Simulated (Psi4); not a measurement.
**CH5Si (SMILES C[SiH2]) at UB3LYP/aug-cc-pVDZ**

What is the vertical doublet–quartet gap of CH5Si at UB3LYP/aug-cc-pVDZ? 

The calculation is run with Psi4 1.11.

1 further run of the same task is left out (it didn't finish).

## (1) The structure to begin with

CH5Si: 7 atoms, total charge 0, spin state doublet. SMILES: `C[SiH2]`. The shape is that of a PBE0-D4/def2-TZVP optimisation.

Bond lengths: C1–Si2 1.875 Å, C1–H3 1.094 Å, C1–H4 1.092 Å, C1–H5 1.092 Å, Si2–H6 1.491 Å, Si2–H7 1.490 Å. Angles: C1–Si2–H6 111.8°, C1–Si2–H7 111.8°, Si2–C1–H3 110.5°, Si2–C1–H4 110.8°, Si2–C1–H5 110.8°, H6–Si2–H7 109.5°, H3–C1–H4 108.1°, H3–C1–H5 108.2°, H4–C1–H5 108.3°.

## (2) Energy and forces at UB3LYP/aug-cc-pVDZ

Contents of run.py:

```python
import psi4

psi4.set_memory('2200 MB')
psi4.set_num_threads(1)
psi4.set_output_file('output.dat', False)

molecule = psi4.geometry("""
0 2
C     -0.122600    -0.803200     0.095200
Si     0.176200     1.034800     0.314000
H     -0.204800    -1.054900    -0.966600
H      0.699200    -1.383300     0.519500
H     -1.047100    -1.107700     0.589500
H     -0.951500     1.846400    -0.225700
H      1.450600     1.468000    -0.326000
symmetry c1
""")

psi4.set_options({
    'reference': 'uks',
    'puream': True,
    'e_convergence': 1e-09,
    'd_convergence': 1e-08,
    'scf_type': 'pk',
    'dft_radial_points': 99,
    'dft_spherical_points': 590,
    'maxiter': 100,
})

e = psi4.gradient("b3lyp/aug-cc-pVDZ")
print('gradient / Eh bohr^-1')
print(e.np.round(6))
```

Command:

```bash
$ python run.py
```

output.dat:

```text
[...]
  Running in c1 symmetry.
[...]
  Nuclear repulsion =   55.683077117445883
[...]
  Multiplicity = 2
[...]
  Nalpha       = 13
  Nbeta        = 12
[...]
    Number of basis functions: 95
[...]
   @UKS iter   1:  -330.26181820662663   -2.35513e-01   8.06498e-03 DIIS/ADIIS
[...]
   @UKS iter  11:  -330.57801507983754   -1.22782e-11   7.45246e-09 DIIS
[...]
   @S^2 Observed:                7.516365922E-01
[...]
    Orbital Energies [Eh]
    ---------------------
    Alpha Occupied:
       1A    -66.142771     2A    -10.180758     3A     -5.287813
       4A     -3.650207     5A     -3.644789     6A     -3.644526
       7A     -0.711466     8A     -0.514405     9A     -0.419905
      10A     -0.417896    11A     -0.342376    12A     -0.336791
      13A     -0.206899
    Alpha Virtual:
      14A     -0.013112    15A      0.006398    16A      0.020115
      17A      0.021367    18A      0.032923    19A      0.038559
      20A      0.051122    21A      0.052995    22A      0.069312
      23A      0.087808    24A      0.090768    25A      0.100288
[...]
  @UKS Final Energy:  -330.57801507983754
   => Energetics <=
    Nuclear Repulsion Energy =             55.6830771174458832
    One-Electron Energy =                -565.5521725934439701
    Two-Electron Energy =                 202.0280771719125141
    DFT Exchange-Correlation Energy =     -22.7369967757519724
    Empirical Dispersion Energy =           0.0000000000000000
    VV10 Nonlocal Energy =                  0.0000000000000000
    Total Energy =                       -330.5780150798375416
[...]
 Multipole Moments:
 ------------------------------------------------------------------------------------
     Multipole            Electronic (a.u.)      Nuclear  (a.u.)        Total (a.u.)
 ------------------------------------------------------------------------------------
 L = 1.  Multiply by 2.5417464519 to convert [e a0] to [Debye]
 Dipole X            :          0.3470864           -0.4025339           -0.0554474
 Dipole Y            :          1.8482756           -2.1903070           -0.3420314
 Dipole Z            :          1.3315507           -1.3721925           -0.0406418
 Magnitude           :                                                    0.3488720
[...]
  -Total Gradient:
     Atom            X                  Y                   Z
    ------   -----------------  -----------------  -----------------
       1        0.000318597830     0.002360626928    -0.000180992852
       2       -0.000982348527    -0.005588367078    -0.003386610789
       3        0.000418503412     0.001443775871     0.004596883101
       4       -0.003301644007     0.002874966768    -0.001627926031
       5        0.003922363614     0.001750458257    -0.001935232379
       6        0.002473537502    -0.001834789199     0.001150397290
       7       -0.002848971436    -0.001006505052     0.001383852619
[...]
```

The script printed:

```text
gradient / Eh bohr^-1
[[ 0.000319  0.002361 -0.000181]
 [-0.000982 -0.005588 -0.003387]
 [ 0.000419  0.001444  0.004597]
 [-0.003302  0.002875 -0.001628]
 [ 0.003922  0.00175  -0.001935]
 [ 0.002474 -0.001835  0.00115 ]
 [-0.002849 -0.001007  0.001384]]
```

Wall time 62 s (1 thread of Intel Xeon Platinum 8259CL at 2.50GHz (Skylake/Cascade Lake), shared host); peak memory 1 GiB.

## (3) The quartet: a single-point energy at UB3LYP/aug-cc-pVDZ

Contents of input.json:

```json
{
  "schema_name": "qcschema_input",
  "schema_version": 1,
  "molecule": {
    "schema_name": "qcschema_molecule",
    "schema_version": 2,
    "symbols": ["C", "Si", "H", "H", "H", "H", "H"],
    "geometry": [-0.23168042, -1.51782802, 0.17990193, 0.33296974, 1.95548859, 0.593374, -0.38701591, -1.99347209, -1.82660927, 1.32129651, -2.61405815, 0.98171272, -1.97873223, -2.09324963, 1.11399355, -1.79807441, 3.48919032, -0.42651119, 2.74123672, 2.77411795, -0.61605072],
    "molecular_charge": 0,
    "molecular_multiplicity": 4,
    "fix_symmetry": "c1"
  },
  "driver": "energy",
  "model": {
    "method": "b3lyp",
    "basis": "aug-cc-pVDZ"
  },
  "keywords": {
    "reference": "uks",
    "puream": true,
    "e_convergence": 1e-09,
    "d_convergence": 1e-08,
    "scf_type": "pk",
    "dft_radial_points": 99,
    "dft_spherical_points": 590,
    "maxiter": 100
  }
}
```

Command:

```bash
$ psi4 --qcschema input.json -n 1 --memory 2200MB
```

stdout:

```text
[...]
  Running in c1 symmetry.
[...]
  Nuclear repulsion =   55.683077169544077
[...]
  Multiplicity = 4
[...]
  Nalpha       = 14
  Nbeta        = 11
[...]
    Number of basis functions: 95
[...]
   @UKS iter   1:  -329.84516323702167    1.81142e-01   9.10633e-03 DIIS/ADIIS
[...]
   @UKS iter  20:  -330.29536760100700   -8.92442e-12   5.39444e-09 DIIS
[...]
   @S^2 Observed:                3.753412871E+00
[...]
    Orbital Energies [Eh]
    ---------------------
    Alpha Occupied:
       1A    -66.233715     2A    -10.283165     3A     -5.374729
       4A     -3.737303     5A     -3.735080     6A     -3.729579
       7A     -0.816924     8A     -0.597079     9A     -0.502357
      10A     -0.498364    11A     -0.450965    12A     -0.412225
      13A     -0.264227    14A     -0.084380
    Alpha Virtual:
      15A     -0.023904    16A     -0.008935    17A     -0.008700
      18A     -0.005647    19A     -0.001057    20A      0.026708
      21A      0.032562    22A      0.037384    23A      0.045005
      24A      0.045728    25A      0.056405    26A      0.072238
[...]
  @UKS Final Energy:  -330.29536760100700
   => Energetics <=
    Nuclear Repulsion Energy =             55.6830771695440774
    One-Electron Energy =                -563.3691875918647156
    Two-Electron Energy =                 200.0104903019789049
    DFT Exchange-Correlation Energy =     -22.6197474806652643
    Empirical Dispersion Energy =           0.0000000000000000
    VV10 Nonlocal Energy =                  0.0000000000000000
    Total Energy =                       -330.2953676010070012
[...]
 Multipole Moments:
 ------------------------------------------------------------------------------------
     Multipole            Electronic (a.u.)      Nuclear  (a.u.)        Total (a.u.)
 ------------------------------------------------------------------------------------
 L = 1.  Multiply by 2.5417464519 to convert [e a0] to [Debye]
 Dipole X            :          0.4703414           -0.4025338            0.0678075
 Dipole Y            :          2.6291761           -2.1903070            0.4388690
 Dipole Z            :          1.3489854           -1.3721925           -0.0232071
 Magnitude           :                                                    0.4446824
[...]
```

The result, in JSON:

```text
{
 "driver": "energy",
 "model": {
  "method": "b3lyp",
  "basis": "aug-cc-pVDZ"
 },
 "success": true,
 "return_result": -330.295367601007,
 "properties": {
  "calcinfo_nbasis": 95,
  "calcinfo_nmo": 95,
  "calcinfo_nalpha": 14,
  "calcinfo_nbeta": 11,
  "calcinfo_natom": 7,
  "nuclear_repulsion_energy": 55.68307716954408,
  "return_energy": -330.295367601007,
  "scf_one_electron_energy": -563.3691875918647,
  "scf_two_electron_energy": 200.0104903019789,
  "scf_xc_energy": -22.619747480665264,
  "scf_dipole_moment": [0.06780753590018612, 0.4388690468966381, -0.02320711570876055],
  "scf_total_energy": -330.295367601007,
  "scf_iterations": 20
 }
}
```

It took 74 s on 1 thread of Intel Xeon Platinum 8259CL at 2.50GHz (Skylake/Cascade Lake), shared host; peak memory 1 GiB.

## (4) What came out

Level: UB3LYP/aug-cc-pVDZ.

| quantity | value |
| --- | --- |
| doublet: total energy | -330.57802 Eh |
| doublet: dipole moment | 0.89 D |
| doublet: HOMO energy (highest over α and β) | -5.63 eV |
| doublet: LUMO energy (lowest over α and β) | -2.56 eV |
| doublet: ⟨S²⟩ | 0.752 |
| doublet: largest force on an atom | 0.340 eV/Å |
| quartet: total energy | -330.29537 Eh |
| quartet: dipole moment | 1.13 D |
| quartet: HOMO energy (highest over α and β) | -2.30 eV |
| quartet: ⟨S²⟩ | 3.753 |
| vertical energy of the quartet above the doublet | 7.691 eV |

**Reading.** At this shape the quartet lies 7.69 eV (177 kcal/mol) above the doublet. The largest force (doublet) is 0.34 eV/Å: the shape isn't a stationary point for this species at this level.
